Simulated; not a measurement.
Input (SVWN5/def2-TZVPD):

Input:
```yaml
crystal:
  periodic: [false, false, false]
  atoms:
    - {symbol: P, position_ang: [-0.00000000, -0.00000000, -0.99121818]}
    - {symbol: P, position_ang: [0.00000000, 0.00000000, 0.99121818]}
basis:
  gaussian:
    orbitals: def2-TZVPD
hamiltonian:
  xc: {name: SVWN5}
total_charge: -1
magnetization: {spin_polarized: true, initial_magnetization: 1}
output: {forces: true}
```

Output:

```
Functional definition: SVWN5
integrals: 0.02 GiB planned
550 factors; their error is unknown
mean field: 0.20 GiB planned
mean field evaluation 1: about -18509.9263 eV, gradient 6.1e0 eV
mean field evaluation 2: about -18509.8836 eV, gradient 5.2e0 eV
mean field evaluation 4: about -18509.9762 eV, gradient 2.1e0 eV
mean field evaluation 8: about -18509.9613 eV, gradient 2.5e0 eV
mean field evaluation 16: about -18509.9942 eV, gradient 1.5e-5 eV
mean field -18509.99420797 eV, -680.2297406181 hartree, gradient 1.1e-5 eV, S^2 0.751332; 1 other end points of the search recorded, 0 dependent functions left out
the calculation of the forces begins
reference -18509.99423362 eV, -680.2297415607 hartree; 16, 15 occupied and 70, 71 virtual orbitals, 550 factors
Total energy: -18509.99423362 eV, -680.2297415607 hartree
Atom 0 at    -0.000000    -0.000000    -0.991218 Å, force     0.000000     0.000000     0.264820 eV/Å
Atom 1 at     0.000000     0.000000     0.991218 Å, force    -0.000000    -0.000000    -0.264820 eV/Å
Dipole moment:     0.000000    -0.000000    -0.000000 e Å
```
